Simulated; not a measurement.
# H4N2Si: relaxing the atoms, batch in weak fields and harmonic vibrations, part 3 of 3

The task, for H4N2Si: 6 runs in a chain (relaxing the atoms, batch in weak fields and harmonic vibrations).

DFT wB97X-V, Gaussian basis cc-pV(T+d)Z, and further levels as typed in the inputs. Earlier steps stand in the parts before.

### Step 7. Batch in weak fields

It takes final geometries of earlier steps.

input.yaml

```yaml
hamiltonian:
  xc: { name: B2PLYP }
batch:
  members: [f0p.yaml, f0m.yaml, f1p.yaml, f1m.yaml, f2p.yaml, f2m.yaml]
output:
  forces: true
scf:
  lower_state_search: "off"
# f0m.yaml, one of 6 members:
crystal:
  periodic: [false, false, false]
  atoms:
    - { symbol: Si, position_ang: [0.02902231, -1.08047608, -0.30234869] }
    - { symbol: "N", position_ang: [0.00923264, 0.06496653, 1.3109107] }
    - { symbol: "N", position_ang: [-0.00715447, 0.87295196, 2.06730389] }
    - { symbol: H, position_ang: [1.17127535, -1.81359907, 0.35207342] }
    - { symbol: H, position_ang: [-1.06457959, -1.87245399, 0.36644251] }
    - { symbol: H, position_ang: [-0.05983704, 2.47243019, -0.8409435] }
    - { symbol: H, position_ang: [-0.07129321, 3.06598846, -0.39759332] }
basis:
  gaussian:
    orbitals: "cc-pV(T+d)Z.json"
    point_charges:
      - { charge: 2.500062, position_ang: [60.000952, 0.244258, 0.365121] }
      - { charge: -2.500062, position_ang: [-59.999048, 0.244258, 0.365121] }
```

Log, shortened:

```text
Warning: RAYON_NUM_THREADS=4 ignored (pool sized by the plan → 4); use --threads N
[...]
Functional definition: B2PLYP
[...]
Member 1: Total energy: -10916.67464564 eV, -401.1803936395 hartree
Member 1: Atom 0 at     0.029022    -1.080476    -0.302349 Å, force    -0.008775     0.000164     0.000394 eV/Å
Member 1: Atom 1 at     0.009233     0.064967     1.310911 Å, force    -0.000283    -0.000140    -0.000319 eV/Å
[...]
Member 4: Atom 4 at    -1.064580    -1.872454     0.366443 Å, force     0.001088    -0.000425    -0.003116 eV/Å
Member 4: Atom 5 at    -0.059837     2.472430    -0.840943 Å, force     0.000008    -0.000197     0.000251 eV/Å
Member 4: Atom 6 at    -0.071293     3.065988    -0.397593 Å, force    -0.000020     0.000248    -0.000271 eV/Å
Member 4: Dipole moment:    -0.001892     0.122302     0.220029 e Å
Member 4: Checks for a lower state left out: starts, cluster_reference, orbital_swaps, neighbouring_geometries, increment
```

It took 13 s on 4 threads of Intel Xeon 6975P-C (Granite Rapids), shared host; peak memory 1.2 GiB.

### Step 8. Harmonic vibrations

It takes the final geometry of step 7.

input.yaml

```yaml
crystal:
  periodic: [false, false, false]
  atoms:
    - { symbol: Si, position_ang: [0.02902231, -1.08047608, -0.30234869] }
    - { symbol: "N", position_ang: [0.00923264, 0.06496653, 1.3109107] }
    - { symbol: "N", position_ang: [-0.00715447, 0.87295196, 2.06730389] }
    - { symbol: H, position_ang: [1.17127535, -1.81359907, 0.35207342] }
    - { symbol: H, position_ang: [-1.06457959, -1.87245399, 0.36644251] }
    - { symbol: H, position_ang: [-0.05983704, 2.47243019, -0.8409435] }
    - { symbol: H, position_ang: [-0.07129321, 3.06598846, -0.39759332] }
basis:
  gaussian: { orbitals: "cc-pV(T+d)Z.json" }
hamiltonian:
  xc: { name: B2PLYP }
phonons: {}
```

Command:

```sh
$ dft run input.yaml --threads 4 --pin off --max-ram 8192MiB --backend cpu --events-out ev --progress --plain --runs-dir out
```

Log, shortened:

```text
Warning: RAYON_NUM_THREADS=4 ignored (pool sized by the plan → 4); use --threads N
[...]
[... 1 set-up line as earlier in the session ...]
[...]
1064 factors; integrals over basis functions are off by at most 3.5e-4 eV
[...]
mean field -10911.73920445 eV, -400.9990195211 hartree, gradient 5.8e-6 eV, S^2 0.000000; 0 other end points of the search recorded, 0 dependent functions left out
[...]
7 core orbitals not correlated: weight in the atoms' cores, before any rotation towards them, 1.000 or more for the frozen orbitals, at most 0.000 for the correlated occupied ones
reference -10911.73931773 eV, -400.9990236841 hartree; 9, 9 occupied and 139, 139 virtual orbitals, 1064 factors
second order -18.27857341 eV of doubles, -0.00000000 eV of singles
[...]
1064 factors; integrals over basis functions are off by at most 3.5e-4 eV
```

### Step 9. More of the same log: b2plyp-vib

Output, continued, shortened:

```text
mean field -10911.73910518 eV, -400.9990158730 hartree, gradient 2.3e-6 eV, S^2 0.000000; 0 other end points of the search recorded, 0 dependent functions left out
7 core orbitals not correlated: weight in the atoms' cores, before any rotation towards them, 1.000 or more for the frozen orbitals, at most 0.000 for the correlated occupied ones
reference -10911.73925624 eV, -400.9990214243 hartree; 9, 9 occupied and 139, 139 virtual orbitals, 1064 factors
second order -18.27881083 eV of doubles, -0.00000000 eV of singles
[...]
WARN: phonons: 3 modes above zero are rigid motions of the cell's bodies and no vibrations: the zero-point energy, free energy, entropy and heat capacity leave them out. With what each would have added to F at 1000 K, by the weight of its row in the mesh: 0.00 cm⁻¹ (-1.099 eV; rigid [...]
Atom 3 at     1.171275    -1.813599     0.352073 Å, force     0.000055    -0.000106    -0.000194 eV/Å
Atom 4 at    -1.064580    -1.872454     0.366443 Å, force    -0.000079    -0.000118    -0.000217 eV/Å
Atom 5 at    -0.059837     2.472430    -0.840943 Å, force     0.000001     0.000012     0.000047 eV/Å
Atom 6 at    -0.071293     3.065988    -0.397593 Å, force    -0.000010    -0.000103    -0.000036 eV/Å
Dipole moment:    -0.001832     0.119125     0.207678 e Å
Vibrations: 32.78 60.18 95.05 195.06 228.75 238.40 253.22 297.62 746.57 764.30 974.70 2098.03 2100.60 2225.09 4448.90 cm⁻¹, zero-point energy 0.914957 eV
```

Wall time 82 s (4 threads of Intel Xeon 6975P-C (Granite Rapids), shared host); peak memory 0.53 GiB.

Harmonic frequencies from the force constants, with rigid motions projected out (i: imaginary):

| mode | cm⁻¹ | IR (km/mol) |
| --- | --- | --- |
| 1 | 33 | 0.1 |
| 2 | 60 | 0.3 |
| 3 | 95 | 0.3 |
| 4 | 195 | 0.0 |
| 5 | 229 | 0.7 |
| 6 | 238 | 1.5 |
| 7 | 253 | 3.8 |
| 8 | 298 | 0.1 |
| 9 | 747 | 10.2 |
| 10 | 764 | 35.2 |
| 11 | 975 | 78.3 |
| 12 | 2098 | 134.6 |
| 13 | 2101 | 205.0 |
| 14 | 2225 | 172.3 |
| 15 | 4449 | 2.5 |

### Step 10. Summary of results

The summary covers parts 1 to 3.

| step | level | energy above the lowest (eV) | charge | 2S+1 typed | ⟨S²⟩ | dipole (D) | time |
| --- | --- | --- | --- | --- | --- | --- | --- |
| 2 | wB97X-V, Gaussian basis cc-pV(T+d)Z | 0.000 | 0 | 1 | 0.00 | 1.50 | 2 min |
| 4 | wB97X-V, Gaussian basis cc-pV(T+d)Z | 0.000 | 0 | 1 | 0.00 | 1.50 | 39 s |
| 6 | B2PLYP, Gaussian basis cc-pV(T+d)Z | 0.000 | 0 | 1 | 0.00 | 1.15 | 3.1 min |
| 8 | B2PLYP, Gaussian basis cc-pV(T+d)Z | 0.000 | 0 | 1 | 0.00 | 1.15 | 82 s |

Energies compare only among runs of one formula, size, charge, level and basis; each such set counts from its lowest member.

| quantity | value |
| --- | --- |
| mean polarisability (step 3) | 7.78 Å³ |
| harmonic frequencies (step 4) | 30 to 4409 cm⁻¹ |
| zero-point energy (step 4) | 0.927 eV |
| mean polarisability (step 7) | 7.93 Å³ |
| harmonic frequencies (step 8) | 33 to 4449 cm⁻¹ |
| zero-point energy (step 8) | 0.915 eV |

In words: In step 4 all modes are real: a minimum. In step 8 all modes are real: a minimum.
